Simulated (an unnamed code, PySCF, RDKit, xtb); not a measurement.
# BPH6: a search for the lowest isomer, part 2 of 2

Given the formula BPH6 and nothing else, which arrangement of the atoms is the most stable in the gas at 298.15 K, and what are its properties?

xtb, the unnamed code and PySCF; isolated molecules. Earlier steps stand in the parts before.

### Step 12. Frequencies after a tight-binding relaxation (GFN2-xTB)

The input, start.xyz:

```xyz
8
c734
B     -0.577064     1.422541     0.982896
P     -0.895355    -0.135921    -0.111231
H     -1.646450     1.634571     1.497462
H     -1.325515    -1.313411     0.526664
H      0.180293    -0.648480    -0.858673
H     -1.867411    -0.043981    -1.123677
H      0.284030     1.065233     1.747198
H     -0.227159     2.262119     0.191711
```

On the command line:

```bash
$ xtb start.xyz --gfn 2 --ohess tight
```

Log, shortened:

```text
* xtb version 6.7.1
[...]
          :  # basis functions                  20          :
[...]
          :  # electrons                        14          :
[...]
          :  Hamiltonian                  GFN2-xTB          :
[...]
          :  net charge                          0          :
          :  unpaired electrons                  0          :
[...]
   *** convergence criteria satisfied after 12 iterations ***
[...]
   *** GEOMETRY OPTIMIZATION CONVERGED AFTER 5 ITERATIONS ***
[...]
   *** convergence criteria satisfied after 3 iterations ***
[...]
         ::                     SUMMARY                     ::
         :::::::::::::::::::::::::::::::::::::::::::::::::::::
         :: total energy              -6.797538427900 Eh    ::
         :: gradient norm              0.000414682220 Eh/a0 ::
         :: HOMO-LUMO gap              5.372534448177 eV    ::
         ::.................................................::
         :: SCC energy                -6.864018523599 Eh    ::
         :: -> isotropic ES            0.034428354883 Eh    ::
         :: -> anisotropic ES          0.007748304733 Eh    ::
         :: -> anisotropic XC          0.003727555357 Eh    ::
         :: -> dispersion             -0.003363282983 Eh    ::
         :: repulsion energy           0.066480095699 Eh    ::
         :: add. restraining           0.000000000000 Eh    ::
         :: total charge              -0.000000000000 e     ::
         :::::::::::::::::::::::::::::::::::::::::::::::::::::
[...]
         7        2.0000           -0.3877469             -10.5511 (HOMO)
         8                         -0.1903099              -5.1786 (LUMO)
[...]
     #   Z          covCN         q      C6AA      α(0)
     1   5          3.746     0.143    20.188     7.254
     2  15          3.886     0.027   159.016    22.652
     3   1          0.931    -0.108     5.856     3.784
     4   1          0.977     0.051     2.295     2.367
     5   1          0.977     0.051     2.296     2.368
     6   1          0.977     0.051     2.296     2.368
     7   1          0.931    -0.108     5.856     3.784
     8   1          0.931    -0.108     5.856     3.784
[...]
          | TOTAL ENERGY               -6.797538427900 Eh   |
          | TOTAL ENTHALPY             -6.736897283121 Eh   |
          | TOTAL FREE ENERGY          -6.766455082829 Eh   |
          | GRADIENT NORM               0.000414684366 Eh/α |
[...]
```

### Step 13. Electronic excitations (TD-PBE0/def2-SVPD)

An in-house driver calls PySCF's response routines at TD-PBE0/def2-SVPD; it has no typed input.

Log:

```text
coarse grid: 6432 points
cycle   1  E = -369.3957763089  dE = -9.341e-02  |g| = 3.368e-01  |ddm| = 2.698e+00
cycle   2  E = -369.3943487193  dE =  1.428e-03  |g| = 3.420e-01  |ddm| = 1.162e+00
cycle   3  E = -369.4418900866  dE = -4.754e-02  |g| = 1.035e-02  |ddm| = 5.176e-01
cycle   4  E = -369.4419274611  dE = -3.737e-05  |g| = 2.971e-03  |ddm| = 3.041e-02
cycle   5  E = -369.4419305693  dE = -3.108e-06  |g| = 6.740e-04  |ddm| = 8.874e-03
final grid: 55368 points
cycle   6  E = -369.4845260938  dE = -1.404e-05  |g| = 3.599e-03  |ddm| = 5.856e-02
cycle   7  E = -369.4845264127  dE = -3.190e-07  |g| = 3.366e-03  |ddm| = 1.251e-02
cycle   8  E = -369.4845303350  dE = -3.922e-06  |g| = 1.864e-04  |ddm| = 5.674e-03
cycle   9  E = -369.4845303504  dE = -1.546e-08  |g| = 2.686e-05  |ddm| = 4.959e-04
cycle  10  E = -369.4845303506  dE = -2.112e-10  |g| = 1.354e-05  |ddm| = 7.328e-05
converged SCF energy = -369.4845303506

Static polarisability (au): isotropic 47.248, principal 42.196 42.197 57.352

Singlet excitations
state   eV       nm        f      main configurations
  1   7.5532    164.1   0.00314   H->L 0.84, H-1->L 0.15
  2   7.5533    164.1   0.00314   H-1->L 0.84, H->L 0.15
  3   7.6968    161.1   0.00000   H-1->L+1 0.26, H->L+2 0.25, H->L+1 0.25
  4   7.7477    160.0   0.00075   H-1->L+2 0.47, H->L+1 0.47
  5   7.7479    160.0   0.00076   H->L+2 0.47, H-1->L+1 0.47
  6   7.8427    158.1   0.00001   H-2->L 0.68
  7   8.1058    153.0   0.06856   H-2->L+2 0.48, H-1->L+3 0.23, H->L+3 0.21
  8   8.1059    153.0   0.06861   H-2->L+1 0.48, H->L+3 0.23, H-1->L+3 0.21

Triplet excitations (Tamm-Dancoff, eV): 7.2442 7.2466 7.2468
```

The roots found:

| excited state | energy (eV) | strength |
| --- | --- | --- |
| 1 | 7.553 | 0.0031 |
| 2 | 7.553 | 0.0031 |
| 3 | 7.697 | 0.0000 |
| 4 | 7.748 | 0.0008 |
| 5 | 7.748 | 0.0008 |
| 6 | 7.843 | 0.0000 |
| 7 | 8.106 | 0.0686 |
| 8 | 8.106 | 0.0686 |

### Step 14. NMR shieldings (GIAO PBE0/pcSseg-1)

An in-house driver calls PySCF's response routines at GIAO PBE0/pcSseg-1; it has no typed input.

Log:

```text
coarse grid: 6432 points
cycle   1  E = -369.5261505613  dE = -8.334e-02  |g| = 3.539e-01  |ddm| = 2.197e+00
cycle   2  E = -369.5260229876  dE =  1.276e-04  |g| = 3.535e-01  |ddm| = 1.046e+00
cycle   3  E = -369.5737918435  dE = -4.777e-02  |g| = 1.142e-02  |ddm| = 5.349e-01
cycle   4  E = -369.5738316888  dE = -3.985e-05  |g| = 3.032e-03  |ddm| = 1.596e-02
cycle   5  E = -369.5738343976  dE = -2.709e-06  |g| = 5.988e-04  |ddm| = 4.417e-03
final grid: 55368 points
cycle   6  E = -369.5861006658  dE = -1.483e-05  |g| = 3.662e-03  |ddm| = 1.632e-02
cycle   7  E = -369.5861008992  dE = -2.334e-07  |g| = 3.480e-03  |ddm| = 7.350e-03
cycle   8  E = -369.5861047980  dE = -3.899e-06  |g| = 1.582e-04  |ddm| = 4.060e-03
cycle   9  E = -369.5861048083  dE = -1.026e-08  |g| = 3.618e-05  |ddm| = 3.850e-04
cycle  10  E = -369.5861048086  dE = -3.097e-10  |g| = 1.053e-05  |ddm| = 4.541e-05
converged SCF energy = -369.5861048086

GIAO shielding tensors (ppm)
atom      isotropic    diamagn.    paramagn.     s11        s22        s33       span
  0 B      152.950     189.400     -36.451    152.800    152.819    153.229      0.429
  1 P      463.572     967.240    -503.668    432.642    432.686    525.388     92.747
  2 H       30.469      28.247       2.222     26.986     29.141     35.280      8.294
  3 H       27.368      29.357      -1.989     23.923     23.984     34.197     10.274
  4 H       27.368      30.113      -2.745     23.922     23.984     34.198     10.276
  5 H       27.368      29.065      -1.697     23.923     23.984     34.197     10.275
  6 H       30.469      28.322       2.147     26.986     29.140     35.280      8.294
  7 H       30.468      28.301       2.168     26.986     29.140     35.279      8.293
```

Isotropic shieldings, averaged over atoms that the bond graph makes equivalent (absolute, not shifts):

| atoms | shielding (ppm) |
| --- | --- |
| B1 | 152.9 |
| P2 | 463.6 |
| H3, H7, H8 | 30.47 |
| H4, H5, H6 | 27.37 |

### Step 15. The cation at the same geometry (PBE0/def2-TZVPD)

The input, input.yaml:

```yaml
crystal:
  periodic: [false, false, false]
  atoms:
    - {symbol: B, position_ang: [-0.577064, 1.422541, 0.982896]}
    - {symbol: P, position_ang: [-0.895355, -0.135921, -0.111231]}
    - {symbol: H, position_ang: [-1.646450, 1.634571, 1.497462]}
    - {symbol: H, position_ang: [-1.325515, -1.313411, 0.526664]}
    - {symbol: H, position_ang: [0.180293, -0.648480, -0.858673]}
    - {symbol: H, position_ang: [-1.867411, -0.043981, -1.123677]}
    - {symbol: H, position_ang: [0.284030, 1.065233, 1.747198]}
    - {symbol: H, position_ang: [-0.227159, 2.262119, 0.191711]}
basis:
  gaussian:
    orbitals: def2-TZVPD
magnetization:
  spin_polarized: true
  initial_magnetization: 1
hamiltonian:
  xc: {name: PBE0}
total_charge: 1
```

On the command line:

```bash
$ dft run input.yaml --threads 2 --pin off --max-ram 4350MiB --events-out events.jsonl --progress --plain --runs-dir runs
```

Log:

```text
Warning: RAYON_NUM_THREADS=2 ignored (pool sized by the plan → 2); use --threads N
[... 2 set-up lines as earlier in the session ...]
  parameter a = 0.25
  parameter kappa = 0.804
  parameter beta = 0.06672455060314922
  exchange = (1 - a)*pbe_x(kappa = kappa, mu = beta*pi^2/3) + a*exact_x
  correlation = pbe_c(beta = beta)
763 factors; their error is unknown
mean field evaluation 1: about -10041.8740 eV, gradient 2.7e1 eV
mean field evaluation 2: about -10041.6812 eV, gradient 2.7e1 eV
mean field evaluation 4: about -10047.0623 eV, gradient 1.6e0 eV
mean field evaluation 8: about -10047.0868 eV, gradient 9.9e-2 eV
mean field evaluation 16: about -10047.1012 eV, gradient 2.2e0 eV
mean field evaluation 32: about -10047.0960 eV, gradient 2.4e0 eV
mean field evaluation 64: about -10047.0894 eV, gradient 2.6e-1 eV
mean field -10047.14250488 eV, -369.2256768565 hartree, gradient 6.1e-6 eV, S^2 0.757820; 8 other end points of the search recorded, 0 dependent functions left out
reference -10047.14253426 eV, -369.2256779364 hartree; 13, 12 occupied and 121, 122 virtual orbitals, 763 factors
Total energy: -10047.14253426 eV, -369.2256779364 hartree
```

Wall time 15 s (2 threads of Arm Neoverse V1, shared host).

Difference from the parent: 10.99 eV.

### Step 16. The anion at the same geometry (PBE0/def2-TZVPD)

Changes to input.yaml since step 15:

```diff
@@ -14,2 +14,3 @@
     orbitals: def2-TZVPD
+total_charge: -1
 magnetization:
@@ -18,3 +19,4 @@
 hamiltonian:
-  xc: {name: PBE0}
-total_charge: 1
+  xc: pbe0
+scf:
+  lower_state_search: off
```

On the command line:

```bash
$ dft run input.yaml --threads 2 --pin off --max-ram 4350MiB --events-out events.jsonl --progress --plain --runs-dir runs
```

Log, shortened:

```text
Warning: RAYON_NUM_THREADS=2 ignored (pool sized by the plan → 2); use --threads N
[... 2 set-up lines as earlier in the session ...]
[...]
763 factors; their error is unknown
[...]
a density is far from that of the atoms, so the factors are made again for it
969 factors; integrals over basis functions are off by at most 8.4e-4 eV
[...]
mean field -10057.28307082 eV, -369.5983357811 hartree, gradient 4.4e-6 eV, S^2 0.750391; 0 other end points of the search recorded, 0 dependent functions left out
reference -10057.28310426 eV, -369.5983370104 hartree; 14, 13 occupied and 120, 121 virtual orbitals, 969 factors
Total energy: -10057.28310426 eV, -369.5983370104 hartree
Checks for a lower state left out: stability, starts, cluster_reference, orbital_swaps, neighbouring_geometries, increment
```

Wall time 3.6 s (2 threads of Arm Neoverse V1, shared host).

Parent less the species with the added electron: -0.85 eV. The extra electron isn't bound at this geometry, so the number measures the basis, not the molecule.

### Step 17. The triplet at the same geometry (PBE0/def2-TZVPD)

Changes to input.yaml since step 16:

```diff
@@ -14,9 +14,6 @@
     orbitals: def2-TZVPD
-total_charge: -1
 magnetization:
   spin_polarized: true
-  initial_magnetization: 1
+  initial_magnetization: 2
 hamiltonian:
-  xc: pbe0
-scf:
-  lower_state_search: off
+  xc: {name: PBE0}
```

On the command line:

```bash
$ dft run input.yaml --threads 2 --pin off --max-ram 4350MiB --events-out events.jsonl --progress --plain --runs-dir runs
```

Log, shortened:

```text
Warning: RAYON_NUM_THREADS=2 ignored (pool sized by the plan → 2); use --threads N
[... 7 set-up lines as earlier in the session ...]
763 factors; their error is unknown
mean field evaluation 1: about -10047.4083 eV, gradient 2.1e1 eV
mean field evaluation 2: about -10046.9288 eV, gradient 2.2e1 eV
mean field evaluation 4: about -10050.5253 eV, gradient 1.1e0 eV
mean field evaluation 8: about -10050.5543 eV, gradient 2.5e-1 eV
mean field evaluation 16: about -10050.6003 eV, gradient 8.8e-2 eV
mean field evaluation 32: about -10050.9051 eV, gradient 5.3e-6 eV
mean field evaluation 64: about -10050.6565 eV, gradient 1.4e0 eV
mean field -10050.90506777 eV, -369.3639484924 hartree, gradient 5.3e-6 eV, S^2 2.009803; 7 other end points of the search recorded, 0 dependent functions left out
reference -10050.90511720 eV, -369.3639503089 hartree; 14, 12 occupied and 120, 122 virtual orbitals, 763 factors
Total energy: -10050.90511720 eV, -369.3639503089 hartree
```

It took 14 s on 2 threads of Arm Neoverse V1, shared host.

It lies 7.23 eV above the singlet.

### Step 18. Stability of the closed-shell solution (PBE0/def2-SVP)

The input, input.py:

```python
# [BH3-][P@H3+]
from pyscf import gto, dft

molecule = gto.M(
    atom=[
    ('B', (-0.577064, 1.422541, 0.982896)),
    ('P', (-0.895355, -0.135921, -0.111231)),
    ('H', (-1.646450, 1.634571, 1.497462)),
    ('H', (-1.325515, -1.313411, 0.526664)),
    ('H', (0.180293, -0.648480, -0.858673)),
    ('H', (-1.867411, -0.043981, -1.123677)),
    ('H', (0.284030, 1.065233, 1.747198)),
    ('H', (-0.227159, 2.262119, 0.191711)),
],
    verbose=3,
    spin=0,
    basis='def2-svp',
    max_memory=3100,
)

ks = dft.RKS(molecule, xc='pbe0')
ks = ks.density_fit(auxbasis='def2-universal-jkfit')
ks.grids.level = 3
ks.max_cycle = 100
ks.kernel()
if not ks.converged:
    ks = ks.newton().run(ks.mo_coeff, ks.mo_occ)

etot = ks.e_tot
print(f'total energy: {etot:.8f} hartree')
mo_i, mo_e, stable_i, stable_e = ks.stability(internal=True, external=True, return_status=True)
print('stable: internal', stable_i, 'external', stable_e)
```

On the command line:

```bash
$ OMP_NUM_THREADS=2 python input.py
```

Log:

```text
converged SCF energy = -369.478933720831
total energy: -369.47893372 hartree
<class 'pyscf.df.df_jk.DFRKS'> wavefunction is stable in the internal stability analysis
<class 'pyscf.df.df_jk.DFRKS'> wavefunction is stable in the real -> complex stability analysis
<class 'pyscf.df.df_jk.DFRKS'> wavefunction is stable in the RHF/RKS -> UHF/UKS stability analysis
stable: internal True external True
```

### Step 19. Outcome

What follows sums up all 2 parts.

| quantity | value |
| --- | --- |
| lowest structure found | [BH3-][P@H3+], singlet, C3v |
| funnel | 10 starts, 3 minima at GFN2-xTB, 5 screening runs, 3 relaxed, 1 ranked |
| harmonic wavenumbers, lowest and highest (B3LYP-D4/def2-TZVP) | 240 and 2533 cm⁻¹ |
| rotational constants, same geometry | 1.913, 0.3571, 0.3571 cm⁻¹ |
| dipole moment (PBE0/def2-TZVPD) | 3.99 D |
| HOMO energy (PBE0/def2-TZVPD) | -8.61 eV |
| LUMO energy (PBE0/def2-TZVPD) | -0.20 eV |
| HOMO–LUMO gap (PBE0/def2-TZVPD) | 8.41 eV |
| lowest excitation (TD-PBE0/def2-SVPD) | 7.55 eV (f = 0.003) |
| lowest triplet excitation, same level, Tamm-Dancoff | 7.24 eV |
| vertical ionisation energy | 10.99 eV |
| vertical electron affinity | -0.85 eV (unbound: the value depends on the basis) |
| vertical triplet less singlet | +7.23 eV |

**Reading.** The search ends on `[BH3-][P@H3+]`. Only this structure reached the final ranking, so no rival was compared at the last level. The search is not exhaustive (a finite list of starts, one conformer a finalist), so a lower isomer can't be ruled out. Patterns outside the rules of the enumeration were met only by chance.
